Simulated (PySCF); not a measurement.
## Do core-level shifts follow atomic charges?

Compound: 1-pentyne, C5H8.
Structure used (GFN2-xTB), in Å, numbered top down from 1:
```xyz
13
C5H8 angstrom
C      2.9771    0.0422   -0.3504
C      1.8114   -0.2177   -0.4207
C      0.3950   -0.5123   -0.4886
C     -0.4186    0.4235    0.4121
C     -1.9067    0.1063    0.3362
H      4.0017    0.2595   -0.2974
H      0.0606   -0.4082   -1.5255
H      0.2341   -1.5507   -0.1827
H     -0.0716    0.3212    1.4429
H     -0.2452    1.4574    0.1050
H     -2.0970   -0.9173    0.6533
H     -2.4733    0.7744    0.9806
H     -2.2720    0.2222   -0.6825
```

Binding energies: PySCF 2.14.0, delta-SCF UKS SCAN, pcX-2 on the ionised atom, pcseg-1 elsewhere, spin-free X2C. Charges: PBE0/pcSseg-1 ground-state density, for the ionised atom.

```json
{"atom": "C1", "environment": "terminal alkyne carbon", "C 1s (eV)": "289.94", "Mulliken (e)": "-0.394", "IAO (e)": "-0.265", "Hirshfeld (e)": "-0.134", "ESP (e)": "-0.526"}
{"atom": "C2", "environment": "alkyne carbon", "C 1s (eV)": "290.50", "Mulliken (e)": "+0.176", "IAO (e)": "-0.020", "Hirshfeld (e)": "-0.039", "ESP (e)": "+0.024"}
{"atom": "C5", "environment": "methyl carbon", "C 1s (eV)": "290.64", "Mulliken (e)": "-0.265", "IAO (e)": "-0.419", "Hirshfeld (e)": "-0.116", "ESP (e)": "-0.385"}
{"atom": "C4", "environment": "chain CH2 carbon", "C 1s (eV)": "290.71", "Mulliken (e)": "-0.287", "IAO (e)": "-0.238", "Hirshfeld (e)": "-0.058", "ESP (e)": "+0.248"}
{"atom": "C3", "environment": "propargylic carbon", "C 1s (eV)": "291.38", "Mulliken (e)": "-0.166", "IAO (e)": "-0.273", "Hirshfeld (e)": "-0.050", "ESP (e)": "-0.074"}
```

Problem. Give the correlation coefficient and slope of binding energy on charge for each scheme.

Solution. Hirshfeld: r = 0.63, slope 7.7 eV per e; ESP: r = 0.50, slope 0.8 eV per e; Mulliken: r = 0.23, slope 0.5 eV per e; IAO: r = -0.13, slope -0.5 eV per e. Hirshfeld charges have the highest r, on only 5 points.

Problem. The point-charge model writes a binding energy as kq + V + constant, with V the potential of the other atoms' charges at the site. What does it give with the Mulliken charges?

Solution. V = Σ 14.40 eV Å × q/r over all other atoms: +3.08 eV at C1, -4.23 eV at C2, +3.73 eV at C5, +3.14 eV at C4, +2.87 eV at C3. Fitting binding energy − V to q gives k = 14.8 eV per e and leaves an rms residual of 0.70 eV, against 0.45 eV for the fit on q alone. The model has no term for differences in relaxation between sites.

Spin contamination (⟨S²⟩ against 0.75 for a pure doublet) is marked for C 1s of C2 (0.86), which makes this value less certain. One conformer (not necessarily the lowest) at the GFN2-xTB geometry, without solvent, vibrations or thermal averaging.

Run times: of two timed runs behind this (inputs of 13 atoms), the shorter took 12 s of wall time and the longer 32 s, on one thread (processor not recorded). For example: PBE0/pcSseg-1 NMR shielding, 12 s.
